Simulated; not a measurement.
# Nudged elastic band run: C₂H₄FNS

Input file:

```yaml
crystal:
  periodic: [false, false, false]
  atoms:
    - { symbol: "N", position_ang: [-1.286381, -0.250498, 0.196486] }
    - { symbol: C, position_ang: [-0.093377, 0.224818, 0.567299] }
    - { symbol: S, position_ang: [0.252184, 0.964377, 2.011562] }
    - { symbol: C, position_ang: [0.993354, 0.035673, -0.473954] }
    - { symbol: F, position_ang: [0.500969, -0.600508, -1.61675] }
    - { symbol: H, position_ang: [-1.396672, -0.686043, -0.709947] }
    - { symbol: H, position_ang: [-2.075492, -0.171546, 0.823059] }
    - { symbol: H, position_ang: [1.798284, -0.573721, -0.053154] }
    - { symbol: H, position_ang: [1.395732, 1.011148, -0.761601] }
basis:
  gaussian: { orbitals: "6-31G*" }
hamiltonian:
  xc: b3lyp
  dispersion: d4
neb:
  order_check: false
  images: 5
  f_tol: 0.03
  max_iterations: 50
  initial_path: idpp
  final_atoms:
    - { symbol: "N", position_ang: [-1.28636036, -0.24996561, 0.19626182] }
    - { symbol: C, position_ang: [-0.09323241, 0.22447885, 0.56749946] }
    - { symbol: S, position_ang: [0.25221422, 0.96317918, 2.01231675] }
    - { symbol: C, position_ang: [0.99331153, 0.03562117, -0.4738711] }
    - { symbol: F, position_ang: [0.50104231, -0.60177939, -1.61598225] }
    - { symbol: H, position_ang: [-2.07553719, -0.17110801, 0.8227197] }
    - { symbol: H, position_ang: [-1.39636226, -0.68533595, -0.71038226] }
    - { symbol: H, position_ang: [1.79901475, -0.57271143, -0.05303153] }
    - { symbol: H, position_ang: [1.39451041, 1.01132119, -0.76253059] }
```

Launched with:

```bash
$ dft run input.yaml --threads 1 --pin off --max-ram 2048MiB --backend cpu --events-out ev --progress --plain --runs-dir out
```

Output, in part (warnings, iteration lines, the closing report on the highest movable image, with atoms numbered from 0):

```
NEB end point (image 0): max|allowed force component| = 5.325e-3 eV/Å (the criterion of neb.relax_end_points is 1.000e-2)
NEB end point (image 6): max|allowed force component| = 1.224e-3 eV/Å (the criterion of neb.relax_end_points is 1.000e-2)
NEB iter   1: max|band force component| = 2.907e0 eV/Å  barrier→ = 1.5985 eV  barrier← = 1.5985 eV  Δτ_max = 0.1314 Å  (197 SCF iters)
NEB iter   2: max|band force component| = 1.434e0 eV/Å  barrier→ = 1.4717 eV  barrier← = 1.4717 eV  Δτ_max = 0.0660 Å  (148 SCF iters)
NEB iter   3: max|band force component| = 4.216e-1 eV/Å  barrier→ = 1.4118 eV  barrier← = 1.4118 eV  CI = image 3  Δτ_max = 0.1149 Å  (148 SCF iters)
NEB iter   4: max|band force component| = 9.936e-1 eV/Å  barrier→ = 1.3058 eV  barrier← = 1.3058 eV  CI = image 3  Δτ_max = 0.0574 Å  (146 SCF iters)
NEB iter   5: max|band force component| = 1.028e0 eV/Å  barrier→ = 1.2462 eV  barrier← = 1.2462 eV  CI = image 3  Δτ_max = 0.1154 Å  (145 SCF iters)
NEB iter   6: max|band force component| = 6.581e-1 eV/Å  barrier→ = 1.1568 eV  barrier← = 1.1568 eV  CI = image 3  Δτ_max = 0.2000 Å  (152 SCF iters)
NEB iter   7: max|band force component| = 5.105e-1 eV/Å  barrier→ = 1.1357 eV  barrier← = 1.1357 eV  CI = image 3  Δτ_max = 0.1088 Å  (151 SCF iters)
NEB iter   8: max|band force component| = 2.336e-1 eV/Å  barrier→ = 1.1343 eV  barrier← = 1.1343 eV  CI = image 3  Δτ_max = 0.0077 Å  (148 SCF iters)
NEB iter   9: max|band force component| = 1.166e-1 eV/Å  barrier→ = 1.1339 eV  barrier← = 1.1339 eV  CI = image 3  Δτ_max = 0.0213 Å  (132 SCF iters)
NEB iter  10: max|band force component| = 1.491e-1 eV/Å  barrier→ = 1.1339 eV  barrier← = 1.1339 eV  CI = image 3  Δτ_max = 0.0101 Å  (137 SCF iters)
NEB iter  11: max|band force component| = 5.524e-2 eV/Å  barrier→ = 1.1339 eV  barrier← = 1.1339 eV  CI = image 3  Δτ_max = 0.0056 Å  (126 SCF iters)
NEB iter  12: max|band force component| = 9.286e-3 eV/Å  barrier→ = 1.1339 eV  barrier← = 1.1339 eV  CI = image 3  Δτ_max = 0.0000 Å  (261 SCF iters)
Total energy: -17180.33047261 eV, -631.3654996222 hartree
Atom 0 at    -1.330736    -0.484462     0.494092 Å, force    -0.000092    -0.000926     0.000408 eV/Å
Atom 1 at    -0.017971     0.037016     0.715284 Å, force    -0.000720     0.002202    -0.000277 eV/Å
Atom 2 at     0.566306     0.368859     2.196542 Å, force    -0.000118    -0.000577    -0.000250 eV/Å
Atom 3 at     0.848356     0.279264    -0.513392 Å, force     0.000310    -0.000954     0.000818 eV/Å
Atom 4 at     0.162841    -0.045703    -1.679229 Å, force     0.000171     0.000326    -0.000329 eV/Å
Atom 5 at    -1.233788    -1.347218    -0.050904 Å, force    -0.000047    -0.000046     0.000067 eV/Å
Atom 6 at    -1.808263     0.146085    -0.157881 Å, force     0.000330     0.000075     0.000161 eV/Å
Atom 7 at     1.756042    -0.333084    -0.458608 Å, force     0.000278     0.000013    -0.000459 eV/Å
Atom 8 at     1.145816     1.332941    -0.562904 Å, force    -0.000111    -0.000113    -0.000140 eV/Å
Dipole moment:     0.087122    -0.007928    -0.494588 e Å
```

It converged. A vibrational analysis at the climbing image gives one clearly imaginary mode, 518i cm⁻¹, and a faint second one (20i cm⁻¹) that may be numerical noise or a soft torsion: probably a first-order saddle point.

Final band (atoms are numbered from 1 in the order of the input):

| image | path coordinate (Å) | energy (kJ/mol) | dihedral H7–N1–C2–S3 (°) |
| --- | --- | --- | --- |
| 0 | 0.00 | 0.0 | 0 |
| 1 | 0.63 | 29.1 | 43 |
| 2 | 1.26 | 84.2 | 88 |
| 3 | 1.89 | 109.4 | 125 |
| 4 | 2.52 | 84.4 | 152 |
| 5 | 3.15 | 29.4 | 169 |
| 6 | 3.78 | 0.0 | 180 |

The run took 3.4 min on 1 thread of Arm Neoverse V2, on a shared host, peak memory 0.27 GiB.
